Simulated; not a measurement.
Volume per atom (Å³) in related cells

A. ZnCu (CsCl type, Pm-3m)
B. CuAu (P4/mmm)

Computed with an electronic-structure code (plane waves, PAW), the program's default PAW set. Each column's cells are at rest at that level; cells on a host keep its relaxed lattice. Cells are local rest points, mostly with their start's symmetry.

```json
[
 {"cell": "A", "PBE": "13.02"},
 {"cell": "B", "PBE": "15.00"}
]
```

With PBE the value of B exceeds that of A by 1.98 Å³.

The program is an electronic-structure code.
